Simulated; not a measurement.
Input:

Input:
```yaml
crystal:
  periodic: [false, false, false]
  atoms:
    - {symbol: C, position_ang: [-0.77061947, 0.10763374, -0.04424526]}
    - {symbol: C, position_ang: [0.71580937, -0.07461802, -0.01093474]}
    - {symbol: H, position_ang: [-1.19594868, -0.56415970, -0.71898774]}
    - {symbol: H, position_ang: [-0.98259604, 1.16017145, -0.30625554]}
    - {symbol: H, position_ang: [-1.17531402, -0.06822167, 0.95124487]}
    - {symbol: H, position_ang: [0.98405395, -1.09726725, 0.30349347]}
    - {symbol: H, position_ang: [1.19040866, 0.53366922, 0.69979117]}
    - {symbol: H, position_ang: [1.21406271, 0.12419973, -0.98000941]}
basis:
  gaussian:
    orbitals: def2-TZVP
hamiltonian:
  xc: b3lyp
  dispersion: d3bj
total_charge: -1
magnetization: {spin_polarized: true, initial_magnetization: 1}
relax: {f_tol: 0.002, max_steps: 150}
```

Problem. What final total energy does it print?

Solution. -79.77034 Eh (B3LYP-D3(BJ)/def2-TZVP). The basis has 98 functions. This is the ethane radical anion, a doublet. Ethane does not bind an extra electron: here it is held only by the finite basis, which has no diffuse functions, so the energy depends strongly on the basis and is not that of a stable anion.
